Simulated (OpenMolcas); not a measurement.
**A workflow on C3H4F2 (SMILES C/C(F)=C\F)**

Aim: the energy (HF/ANO-RCC-MB), then a single-point energy (CASSCF(2,2)/ANO-RCC-VDZP), then the energy along one coordinate (CASPT2(2,2)/ANO-RCC-VDZP), then an energy scan (SC-NEVPT2(2,2)/ANO-RCC-VDZP), then an energy scan (MC-PDFT[tPBE](2,2)/ANO-RCC-VDZP) of C3H4F2. 

The calculation is run with OpenMolcas 26.06.

### 1 The structure to begin with

C3H4F2 has 9 atoms, charge 0, and is taken as a singlet. As SMILES, `C/C(F)=C\F`. The coordinates come from a PBE0-D4/def2-TZVP relaxation.

Bond lengths: C1–C2 1.476 Å, C2–F3 1.346 Å, C2–C4 1.323 Å, C4–F5 1.339 Å, C1–H6 1.089 Å, C1–H7 1.093 Å, C1–H8 1.093 Å, C4–H9 1.082 Å. Some angles: C1–C2–F3 114.4°, C1–C2–C4 128.4°, F3–C2–C4 117.1°, C2–C4–F5 120.9°, C2–C1–H6 110.3°, C2–C1–H7 110.4°, C2–C1–H8 110.3°, C2–C4–H9 124.5°, F5–C4–H9 114.6°, H6–C1–H7 109.0°.

### 2 The energy at HF/ANO-RCC-MB (DKH2) (run 1)

Contents of coord.xyz:

```xyz
9

C     -0.083600    -0.905600    -0.707100
C      0.463600     0.193800     0.110900
F      1.803900     0.306600     0.067200
C     -0.190800     1.061800     0.864700
F     -1.525900     1.018200     0.962800
H     -1.168900    -0.934100    -0.623300
H      0.324300    -1.864700    -0.376800
H      0.189000    -0.770100    -1.757300
H      0.276900     1.847900     1.441900
```

Contents of step1.input:

```
&GATEWAY
  Coord=coord.xyz
  Basis=ANO-RCC-MB
  Group=NoSym

&SEWARD

&SCF
  PrOrbitals=0

&LOCALISATION
  Occupied
  Freeze
  Pipek-Mezey

&LOCALISATION
  FileOrb=$Project.LocOrb
  Virtual
  Pipek-Mezey
```

Run with:

```console
$ export MOLCAS_MEM=1860
$ pymolcas step1.input > step1.log
```

What it wrote (excerpt; [...] marks lines left out):

```text
--- Start Module: gateway ---
[...]
--- Stop Module: gateway /rc=_RC_ALL_IS_WELL_ ---
[...]
      Basis functions           29
[...]
       Convergence after  10 Iterations
[...]
::    Total SCF energy                               -314.7763417575
[...]
      Total spin, S                                     0.0000000000
[...]
      Total electronic charge=   40.000000
      Total            charge=   -0.000000
[...]
      Dipole Moment (debye):
      Origin of the operator (angstrom)=    0.0919    0.3542    0.2751
                   X= -4.8948E-02               Y= -5.7814E-01               Z= -4.5413E-01           Total=  7.3680E-01
      Quadrupole Moment (debye*angstrom):
[...]
--- Start Module: localisation ---
[...]
--- Stop Module: localisation /rc=_RC_ALL_IS_WELL_ ---
--- Start Module: localisation ---
[...]
--- Stop Module: localisation /rc=_RC_ALL_IS_WELL_ ---
[...]
```

Run time: 7.2 s. Hardware: 1 thread of AMD EPYC 7R43 (Zen 3), shared host; peak memory 0.41 GiB.

### 3 The energy at CASSCF(2,2)/ANO-RCC-VDZP (DKH2, RICD fitting) (run 2)

coord.xyz is that of step 2.

Contents of step2.input:

```
>>> EXPORT MOLCAS_PRINT=2

&GATEWAY
 Coord = coord.xyz
 Basis = ANO-RCC-MB
 Group = NoSym

&SEWARD

&RASSCF
 FileOrb = $CurrDir/step1.LocOrb
 Alter = 2
 1 11 20
 1 21 22
 Spin = 1
 Nactel = 2 0 0
 Inactive = 19
 Ras2 = 2
 OrbListing = Nothing
>>> COPY $Project.RunFile RUNFIL1
>>> COPY $Project.RasOrb INPORB

&GATEWAY
 Coord = coord.xyz
 Basis = ANO-RCC-VDZP
 Group = NoSym
 RICD

&SEWARD
>>> COPY $Project.RunFile RUNFIL2

&EXPBAS

&RASSCF
 FileOrb = $Project.ExpOrb
 Spin = 1
 Nactel = 2 0 0
 Inactive = 19
 Ras2 = 2
 OrbListing = Nothing
```

Run with:

```console
$ export MOLCAS_MEM=1860
$ pymolcas step2.input > step2.log
```

What it wrote (excerpt; [...] marks lines left out):

```text
--- Start Module: gateway ---
[...]
      Basis functions           29
[...]
      Number of active orbitals                  2
[...]
      Spin quantum number                      0.0
[...]
      Active orbitals                            2
[...]
      Number of CSFs                             3
[...]
      Number of root(s) required                 1
[...]
      Convergence after  9 iterations
[...]
      printout of CI-coefficients larger than  0.05 for root  1
      energy=    -314.795633
      conf/sym  11     Coeff  Weight
             1  20   0.99442 0.98887
             3  02  -0.10549 0.01113
      Natural orbitals and occupation numbers for root  1
      sym 1:   1.977742   0.022258
      ************************************************************************************************************************
      *                                                    Final results                                                     *
[...]
::    RASSCF root number  1 Total energy:   -314.79563271
[...]
      Basis functions           90
[...]
      Convergence after 16 iterations
[...]
::    RASSCF root number  1 Total energy:   -315.13118854
[...]
      Total electronic charge=   40.000000
      Total            charge=   -0.000000
[...]
```

Wall time 21 s (1 thread of AMD EPYC 7R43 (Zen 3), shared host); peak memory 0.41 GiB.

### 4 An energy scan at CASPT2(2,2)/ANO-RCC-VDZP (DKH2, RICD fitting, ipea shift 0.25 Eh, pt2 variant SS) (run 3)

Contents of step3.input:

```
* C3H4F2 CASPT2
>>> COPY $CurrDir/step2.RasOrb $Project.RasOrb
>>> ForEach K in (1, 2, 3, 4, 5, 6, 7, 8, 9)

&GATEWAY
 Coord = $CurrDir/point$K.xyz
 Basis = ANO-RCC-VDZP
 Group = NoSym
 RICD

&SEWARD

&RASSCF
 FileOrb = $Project.RasOrb
 Spin = 1
 Nactel = 2 0 0
 Inactive = 19
 Ras2 = 2
 OrbListing = Nothing

&CASPT2
 Imaginary = 0.2
 Frozen = 5
>>> EndDo
```

Run with:

```console
$ export MOLCAS_MEM=1860
$ pymolcas step3.input > step3.log
```

What it wrote:

```text
--- Start Module: gateway ---

                                              &GATEWAY

                       available to each process: 1.9 GB of memory, 1 thread

++    Symmetry information:
      ---------------------

                    Character Table for C1

                             E
                    a        1  x, y, xy, Rz, z, xz, Ry, yz, Rx, I
--

++    Basis set information:
      ----------------------

      Basis set label: C.ANO-RCC...3S2P1D.

      Electronic valence basis set:
      ------------------
      Associated Effective Charge   6.000000 au
      Associated Actual Charge      6.000000 au
      Nuclear Model: Point charge

      Shell  nPrim  nBasis  Cartesian Spherical Contaminant
         s      14       3        X
         p       9       2        X
         d       4       1                 X

      Basis set label: F.ANO-RCC...3S2P1D.

      Electronic valence basis set:
      ------------------
      Associated Effective Charge   9.000000 au
      Associated Actual Charge      9.000000 au
      Nuclear Model: Point charge

      Shell  nPrim  nBasis  Cartesian Spherical Contaminant
         s      14       3        X
         p       9       2        X
         d       4       1                 X

      Basis set label: C.ANO-RCC...3S2P1D.

      Electronic valence basis set:
      ------------------
      Associated Effective Charge   6.000000 au
      Associated Actual Charge      6.000000 au
      Nuclear Model: Point charge

      Shell  nPrim  nBasis  Cartesian Spherical Contaminant
         s      14       3        X
         p       9       2        X
         d       4       1                 X

      Basis set label: F.ANO-RCC...3S2P1D.

      Electronic valence basis set:
      ------------------
      Associated Effective Charge   9.000000 au
      Associated Actual Charge      9.000000 au
      Nuclear Model: Point charge

      Shell  nPrim  nBasis  Cartesian Spherical Contaminant
         s      14       3        X
         p       9       2        X
         d       4       1                 X

      Basis set label: H.ANO-RCC...2S1P.

      Electronic valence basis set:
      ------------------
      Associated Effective Charge   1.000000 au
      Associated Actual Charge      1.000000 au
      Nuclear Model: Point charge

      Shell  nPrim  nBasis  Cartesian Spherical Contaminant
         s       8       2        X
         p       4       1        X
--

++    Molecular structure info:
      -------------------------

                    ************************************************
                    **** Cartesian Coordinates / bohr, angstrom ****
                    ************************************************

     Center  Label                x              y              z                     x              y              z
        1      C1               0.095624      -1.689992      -1.344495              0.050602      -0.894305      -0.711476
        2      C2               1.129682       0.387573       0.201301              0.597802       0.205095       0.106524
        3      F3               3.408877       0.579390       0.126990              1.803900       0.306600       0.067200
[... 5 lines of this table left out ...]
        9      H9               0.776870       3.513369       2.716527              0.411102       1.859195       1.437524

                    ***************************************
                    *    InterNuclear Distances / bohr    *
                    ***************************************

               1 C1            2 C2            3 F3            4 C4            5 F5            6 H6
    1 C1       0.000000
    2 C2       2.788375        0.000000
    3 F3       4.277032        2.288459        0.000000
    4 C4       4.762976        2.499785        4.087235        0.000000
[... 4 lines of this table left out ...]
    9 H9       6.635583        4.027584        4.716079        2.043926        3.858017        7.094635

               7 H7            8 H8            9 H9
    7 H7       0.000000
    8 H8       3.339117        0.000000
    9 H9       7.812896        7.813630        0.000000

                    *******************************************
                    *    InterNuclear Distances / angstrom    *
                    *******************************************

               1 C1            2 C2            3 F3            4 C4            5 F5            6 H6
    1 C1       0.000000
    2 C2       1.475545        0.000000
    3 F3       2.263308        1.211000        0.000000
    4 C4       2.520458        1.322829        2.162871        0.000000
[... 4 lines of this table left out ...]
    9 H9       3.511399        2.131306        2.495641        1.081599        2.041575        3.754319

               7 H7            8 H8            9 H9
    7 H7       0.000000
    8 H8       1.766985        0.000000
    9 H9       4.134406        4.134795        0.000000

[... 171 lines left out ...]
      Convergence after 11 iterations
[... 12 lines left out ...]
      conf/sym  11     Coeff  Weight
[... 14 lines left out ...]
      RASSCF energy for state  1                   -315.11056431
[... 42 lines left out ...]
      Dipole Moment (debye):
[... 109 lines left out ...]
      Imaginary shift                            0.20
[... 51 lines left out ...]
      Total energy:            -315.8733126830
[... 325 lines left out ...]
                                         RASSCF iterations: Energy and convergence statistics
[... 21 lines left out ...]
      energy=    -315.131193
[... 11 lines left out ...]
++    Final optimization conditions:
[... 17 lines left out ...]
      Von Neumann Entropy (Root   1) =  0.08528
[... 96 lines left out ...]
 ###    WARNING: User changed nr of frozen orbitals.                         ###
[... 89 lines left out ...]
      Reference energy:        -315.1311931325
[... 260 lines left out ...]
      Nuclear repulsion energy =  169.26280369
[... 89 lines left out ...]
      printout of CI-coefficients larger than  0.05 for root  1
[... 9 lines left out ...]
      *                                                    Final results                                                     *
[... 19 lines left out ...]
::    RASSCF root number  1 Total energy:   -315.12339056
[... 85 lines left out ...]
      Spin density orbitals for root   1 are written to the SPDORB.1 file
[... 98 lines left out ...]
  FINAL CASPT2 RESULT:
[... 28 lines left out ...]
::    CASPT2 Root  1     Total energy:   -315.88685905
[... 318 lines left out ...]
      Note: transformation to natural orbitals
[... 8 lines left out ...]
      Natural orbitals and occupation numbers for root  1
[... 20 lines left out ...]
      Final state energy(ies):
[... 87 lines left out ...]
      Natural orbitals for root   1 are written to the RASORB.1 file
[... 72 lines left out ...]
 Compute H0 matrices for state    1
[... 34 lines left out ...]
      Reference weight:           0.81559
[... 332 lines left out ...]
      Convergence after 18 iterations
[... 12 lines left out ...]
      conf/sym  11     Coeff  Weight
[... 14 lines left out ...]
      RASSCF energy for state  1                   -315.04774315
[... 42 lines left out ...]
      Dipole Moment (debye):
[... 110 lines left out ...]
      Imaginary shift                            0.20
[... 50 lines left out ...]
      Total energy:            -315.8062477766
[... 325 lines left out ...]
                                         RASSCF iterations: Energy and convergence statistics
[... 21 lines left out ...]
      energy=    -315.006976
[... 11 lines left out ...]
++    Final optimization conditions:
[... 17 lines left out ...]
      Von Neumann Entropy (Root   1) =  0.64004
[... 97 lines left out ...]
 ###    WARNING: User changed nr of frozen orbitals.                         ###
[... 87 lines left out ...]
      Reference energy:        -315.0069763892
[... 260 lines left out ...]
      Nuclear repulsion energy =  148.84634353
[... 89 lines left out ...]
      printout of CI-coefficients larger than  0.05 for root  1
[... 9 lines left out ...]
      *                                                    Final results                                                     *
[... 19 lines left out ...]
::    RASSCF root number  1 Total energy:   -314.98448061
[... 86 lines left out ...]
      Spin density orbitals for root   1 are written to the SPDORB.1 file
[... 96 lines left out ...]
  FINAL CASPT2 RESULT:
[... 32 lines left out ...]
::    CASPT2 Root  1     Total energy:   -315.72196535
[... 318 lines left out ...]
      Note: transformation to natural orbitals
[... 8 lines left out ...]
      Natural orbitals and occupation numbers for root  1
[... 20 lines left out ...]
      Final state energy(ies):
[... 88 lines left out ...]
      Natural orbitals for root   1 are written to the RASORB.1 file
[... 72 lines left out ...]
 Compute H0 matrices for state    1
[... 32 lines left out ...]
      Reference weight:           0.81908
[... 333 lines left out ...]
      Convergence after  9 iterations
[... 12 lines left out ...]
      conf/sym  11     Coeff  Weight
[... 14 lines left out ...]
      RASSCF energy for state  1                   -314.97473166
[... 42 lines left out ...]
      Dipole Moment (debye):
[... 31 lines left out ...]
++    Natural Bond Order analysis
      ---------------------------
      Based on LoProp computed density
      -------------------------------------------------------------------------------------
      Atom A       Atom B       Bond Order
        C2           C4             0.782
      -------------------------------------------------------------------------------------
      NBO located      1.564 electrons involved in    1 bonds.
      NBO located      0.997 non-bonded electrons on atom C1
      NBO located      0.999 non-bonded electrons on atom C2
      NBO located      1.008 non-bonded electrons on atom F3
      NBO located      1.000 non-bonded electrons on atom F3
      NBO located      1.000 non-bonded electrons on atom F3
      NBO located      1.002 non-bonded electrons on atom F3
      NBO located      0.999 non-bonded electrons on atom C4
      NBO located      1.000 non-bonded electrons on atom F5
      NBO located      0.960 non-bonded electrons on atom F5
      NBO located      0.979 non-bonded electrons on atom F5
      The remaining   11.097 electrons are to be considered as diffuse
--

--

      Average orbitals are written to the RASORB file
      Natural orbitals for root   1 are written to the RASORB.1 file
      Spin density orbitals for root   1 are written to the SPDORB.1 file

--- Stop Module: rasscf /rc=_RC_ALL_IS_WELL_ ---
--- Module rasscf spent 5 seconds ---

--- Start Module: caspt2 ---

                                              &CASPT2

                       available to each process: 1.9 GB of memory, 1 thread

 ###############################################################################
 ###    WARNING: User changed nr of frozen orbitals.                         ###
 ###############################################################################

++    Wave function specifications:
      -----------------------------

      Number of closed shell electrons          28
      Number of electrons in active shells       2
      Max number of holes in RAS1 space          0
      Max number of electrons in RAS3 space      0
      Number of inactive orbitals               14
      Number of active orbitals                  2
      Number of secondary orbitals              69
      Spin quantum number                      0.0
      State symmetry                             1
      Number of CSFs                             3
      Number of CASSCF root(s) available         1
      CASPT2 state passed to geometry opt.       1
      A file JOBMIX will be created
      This is a CASSCF or RASSCF reference function
--

++    Orbital specifications:
      -----------------------

      Symmetry species                           1
                                                 a
      Frozen orbitals                            5
      Inactive orbitals                         14
      Active orbitals                            2
      Secondary orbitals                        69
      Deleted orbitals                           0
      Number of basis functions                 90
--

++    CASPT2 specifications:
      ----------------------

      Type of calculation                        SS-CASPT2
      Fock operator                              state-specific
      IPEA shift                                 0.25
      Real shift                                 0.00
      Imaginary shift                            0.20
      The input orbitals will be transformed to quasi-canonical
--

--------------------------------------------------------------------------------
 Estimated memory requirements:
  POLY3 :                   250070
  RHS:                      786050
  SIGMA :                   757150
  PRPCTL:                        0
 Available workspace:    232484308

++ CASPT2 computation for group   1

********************************************************************************
 Multi-State initialization phase begins for group   1
--------------------------------------------------------------------------------
********************************************************************************
 Compute H0 matrices for state    1
--------------------------------------------------------------------------------
--------------------------------------------------------------------------------
 H0 matrices have been computed.

********************************************************************************
  CASPT2 EQUATION SOLUTION
--------------------------------------------------------------------------------

  Total nr of CASPT2 parameters:
   Before reduction:      645806
   After  reduction:      633967

 Variance of |WF0>:       2.9492856548

 The contributions to the second order correlation energy in atomic units.
-----------------------------------------------------------------------------------------------------------------------------
  IT.      VJTU        VJTI        ATVX        AIVX        VJAI        BVAT        BJAT        BJAI        TOTAL       RNORM
-----------------------------------------------------------------------------------------------------------------------------
   1    -0.000000   -0.000010   -0.000000   -0.014066   -0.025085   -0.000013   -0.072752   -0.612252   -0.724178    0.001773
   2    -0.000000   -0.000010   -0.000000   -0.014128   -0.025096   -0.000013   -0.072837   -0.612271   -0.724355    0.000193
   3    -0.000000   -0.000010   -0.000000   -0.014130   -0.025095   -0.000013   -0.072838   -0.612270   -0.724356    0.000027
   4    -0.000000   -0.000010   -0.000000   -0.014130   -0.025095   -0.000013   -0.072836   -0.612270   -0.724354    0.000003
-----------------------------------------------------------------------------------------------------------------------------

  FINAL CASPT2 RESULT:

      Reference energy:        -314.9747316602
      E2 (Non-variational):      -0.7243539410
      Shift correction:          -0.0032824117
      E2 (Variational):          -0.7276363527
      Total energy:            -315.7023680129
      Residual norm:              0.0000006038
      Reference weight:           0.81994

      Contributions to the CASPT2 correlation energy
      Active & Virtual Only:         -0.0000127526
      One Inactive Excited:          -0.0869663514
      Two Inactive Excited:          -0.6373748370

++ Denominators, etc.
--------------------------------------------------------------------------------------------------------------
 Report on small energy denominators, large coefficients, and large energy contributions.
CASE  SYMM ACTIVE-MIX  NON-ACTIVE INDICES          DENOMINATOR     RHS VALUE       COEFFICIENT     CONTRIBUTION
VJTU     1  Mu1.0001  In1.018                       0.27929802     -0.00000001     -0.00001832      0.00000000
VJTU     1  Mu1.0001  In1.019                       0.09998287     -0.00000000     -0.00000005      0.00000000
VJTIP    1  Mu1.0001  In1.019 In1.019               0.29510694      0.00044853     -0.00141128     -0.00000063
[... 8 lines of this table left out ...]
BJAIM    1  Se1.079 In1.012 Se1.079 In1.013         6.96571343      0.25447106     -0.03650185     -0.00928867
--

   (Skipping property calculation,
    use PROP keyword to activate)
--

  Total CASPT2 energies:
::    CASPT2 Root  1     Total energy:   -315.70236801

  A NEW JOBIPH FILE NAMED 'JOBMIX' IS PREPARED.
********************************************************************************
--- Stop Module: caspt2 /rc=_RC_ALL_IS_WELL_ ---
--- Module caspt2 spent 1 second ---

>>> END FOREACH

.##################.
.# Happy landing! #.
.##################.

    Timing: Wall=119.96 User=108.49 System=10.33
```

It took 2 min on 1 thread of AMD EPYC 7R43 (Zen 3), shared host; peak memory 0.083 GiB.

The scan, from its lowest point:

```
F3–C2 (Å)  energy (kJ/mol)
    1.211             56.3
    1.346              0.0
    1.480             20.7
    1.682            104.9
    1.951            232.4
    2.288            363.2
    2.691            453.7
    3.230            493.8
    4.037            505.1
```

(Continued in part 2 of 3.)
